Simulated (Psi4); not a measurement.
**triplet C2H4B− at UMP3/def2-TZVP**

We compute the energy of triplet C2H4B−. 

Program for the calculation: Psi4 1.11.

**1. Starting point**

The species is C2H4B− (7 atoms), typed as a triplet with charge -1. As SMILES of the parent species, `[BH3-]C#C`. That shape belongs to the parent species and isn't relaxed for this state.

Bond lengths: B1–C2 1.574 Å, C2–C3 1.205 Å, B1–H4 1.231 Å, B1–H5 1.231 Å, B1–H6 1.231 Å, C3–H7 1.061 Å. Angles: B1–C2–C3 179.6°, C2–B1–H4 109.5°, C2–B1–H5 109.5°, C2–B1–H6 109.4°, C2–C3–H7 179.9°, H4–B1–H5 109.4°, H4–B1–H6 109.5°, H5–B1–H6 109.5°.

**2. A single-point energy at UMP3/def2-TZVP**

File input.dat:

```
memory 1600 MB

molecule {
  -1 3
  B     -0.762590     0.586710    -0.252460
  C      0.441630    -0.346170     0.145280
  C      1.367110    -1.053930     0.452870
  H     -1.743190    -0.103170    -0.531940
  H     -0.449000     1.267510    -1.228590
  H     -1.037060     1.326040     0.692310
  H      2.183100    -1.676990     0.722530
  symmetry c1
  no_reorient
  no_com
}

set {
  basis def2-TZVP
  reference uhf
  puream true
  e_convergence 1e-09
  d_convergence 1e-08
  scf_type pk
  num_frozen_docc 3
  maxiter 200
  mp_type conv
}

energy_value = energy('mp3')
print_variables()
```

Launch:

```console
$ psi4 -i input.dat -o output.dat -n 1
```

output.dat:

```text
Psi4 1.11 release

   => Loading Basis Set <=

    Name: DEF2-TZVP
    Role: ORBITAL
    Keyword: BASIS

         ---------------------------------------------------------
                                   SCF
                              UHF Reference
                        1 Threads,   1525 MiB Core
         ---------------------------------------------------------

  ==> Geometry <==

    Molecular point group: c1
    Full point group: C1

    Geometry (in Angstrom), charge = -1, multiplicity = 3:

       Center              X                  Y                   Z               Mass
    ------------   -----------------  -----------------  -----------------  -----------------
         B           -0.762590000000     0.586710000000    -0.252460000000    11.009305360000
         C            0.441630000000    -0.346170000000     0.145280000000    12.000000000000
         C            1.367110000000    -1.053930000000     0.452870000000    12.000000000000
         H           -1.743190000000    -0.103170000000    -0.531940000000     1.007825032230
         H           -0.449000000000     1.267510000000    -1.228590000000     1.007825032230
         H           -1.037060000000     1.326040000000     0.692310000000     1.007825032230
         H            2.183100000000    -1.676990000000     0.722530000000     1.007825032230

  Running in c1 symmetry.

  Rotational constants: A =      4.14062  B =      0.24321  C =      0.24321 [cm^-1]
  Rotational constants: A = 124132.60196  B =   7291.32802  C =   7291.23327 [MHz]
  Nuclear repulsion =   51.234109945090502

  Charge       = -1
  Multiplicity = 3
  Electrons    = 22
  Nalpha       = 12
  Nbeta        = 10

  ==> Algorithm <==

  SCF Algorithm Type is PK.
  DIIS enabled.
  MOM disabled.
  Fractional occupation disabled.
  Guess Type is SAD.
  Energy threshold   = 1.00e-09
  Density threshold  = 1.00e-08
  Integral threshold = 1.00e-12

  ==> Primary Basis <==

[... 52 lines left out ...]
                        Total Energy        Delta E     RMS |[F,P]|
[... 4 lines left out ...]
   @UHF iter   3:  -102.51806473756426   -7.54450e-02   6.31533e-04 ADIIS/DIIS
[... 3 lines left out ...]
   @UHF iter   7:  -102.54594000832557   -3.14301e-04   4.87640e-05 DIIS
[... 4 lines left out ...]
   @UHF iter  71:  -102.54623150466180   -1.28557e-07   1.90361e-06 DIIS
[... 3 lines left out ...]
   @UHF iter  75:  -102.54623154121077    1.10039e-09   1.52887e-07 DIIS
[... 3 lines left out ...]
   @UHF iter  79:  -102.54623154134771   -1.48646e-11   1.33690e-09 DIIS
[... 6 lines left out ...]
   @S^2 Observed:                2.021418942E+00
[... 43 lines left out ...]
  @UHF Final Energy:  -102.54623154134771
[... 6 lines left out ...]
    Total Energy =                       -102.5462315413477086
[... 46 lines left out ...]
 OEINTS: Overlap, kinetic, potential, dipole, and quadrupole integrals
[... 66 lines left out ...]
  LS_THC_WEIGHTS_TOLERANCE      => (empty)
[... 53 lines left out ...]
  RMS_MOGRAD_CONVERGENCE        => (empty)
[... 48 lines left out ...]
	SCSN-MP2 Total Energy (a.u.)       :  -102.69744707754707
[... 15 lines left out ...]
	MP2.5 Total Energy (a.u.)          :  -102.95133875764660
[... 23 lines left out ...]
  "MP2 TOTAL ENERGY"                       =>    -102.932072443661
  "MP2.5 CORRELATION ENERGY"               =>      -0.405107216299
  "MP2.5 DOUBLES ENERGY"                   =>      -0.405107216299
  "MP2.5 OPPOSITE-SPIN CORRELATION ENERGY" =>      -0.318887469236
  "MP2.5 SAME-SPIN CORRELATION ENERGY"     =>      -0.086219747062
  "MP2.5 SINGLES ENERGY"                   =>       0.000000000000
  "MP2.5 TOTAL ENERGY"                     =>    -102.951338757647
  "MP3 CORRELATION ENERGY"                 =>      -0.424373530285
  "MP3 DOUBLES ENERGY"                     =>      -0.424373530285
  "MP3 OPPOSITE-SPIN CORRELATION ENERGY"   =>      -0.337851954455
  "MP3 SAME-SPIN CORRELATION ENERGY"       =>      -0.086521575830
  "MP3 SINGLES ENERGY"                     =>       0.000000000000
  "MP3 TOTAL ENERGY"                       =>    -102.970605071632
  "NUCLEAR REPULSION ENERGY"               =>      51.234109945091
  "ONE-ELECTRON ENERGY"                    =>    -242.824269310027
  "PCM POLARIZATION ENERGY"                =>       0.000000000000
  "PE ENERGY"                              =>       0.000000000000
  "SCF ITERATION ENERGY"                   =>    -102.546231541348
  "SCF ITERATIONS"                         =>      79.000000000000
  "SCF TOTAL ENERGY"                       =>    -102.546231541348
  "SCS(N)-MP2 CORRELATION ENERGY"          =>      -0.151215536199
  "SCS(N)-MP2 TOTAL ENERGY"                =>    -102.697447077547
  "SCS-MP2 CORRELATION ENERGY"             =>      -0.388546886920
  "SCS-MP2 TOTAL ENERGY"                   =>    -102.934778428268
  "SCS-MP2-VDW CORRELATION ENERGY"         =>      -0.426860378691
  "SCS-MP2-VDW TOTAL ENERGY"               =>    -102.973091920039
  "SCS-MP3 CORRELATION ENERGY"             =>      -0.398180043913
  "SCS-MP3 TOTAL ENERGY"                   =>    -102.944411585261
  "SOS-MP2 CORRELATION ENERGY"             =>      -0.389899879224
  "SOS-MP2 TOTAL ENERGY"                   =>    -102.936131420571
  "SOS-PI-MP2 CORRELATION ENERGY"          =>      -0.419892177625
  "SOS-PI-MP2 TOTAL ENERGY"                =>    -102.966123718973
  "TWO-ELECTRON ENERGY"                    =>      89.043927823589

  Array Variable Map:
  ----------------------------------------------------------------------------
  "CURRENT DIPOLE"                         =>       0.811547236594 ... 0.271359115419 1 by 3
  "SCF DIPOLE"                             =>       0.811547236594 ... 0.271359115419 1 by 3
  "SCF TOTAL ENERGIES"                     =>    -101.494305409660 ... -102.546231541348 1 by 80

    Psi4 run time: 0:00:41.84
```

Wall time 44 s (1 thread of Intel Xeon 6975P-C (Granite Rapids), shared host); peak memory 1.5 GiB.

**3. Results**

At UMP3/def2-TZVP, 3 core orbitals frozen:

| quantity | value |
| --- | --- |
| total energy | -102.97061 Eh |
| HOMO energy (Hartree–Fock orbitals) (highest over α and β) | 0.39 eV |
| LUMO energy (Hartree–Fock orbitals) (lowest over α and β) | 6.03 eV |
| correlation energy (3 core orbitals frozen) | -424.4 mEh |
| ⟨S²⟩ | 2.021 |

The HOMO of this anion lies above zero, so its frontier levels hang on the basis. The HOMO lies at positive energy, 0.39 eV: the electron is unbound at this level or held by a compact basis; values depend on the basis.
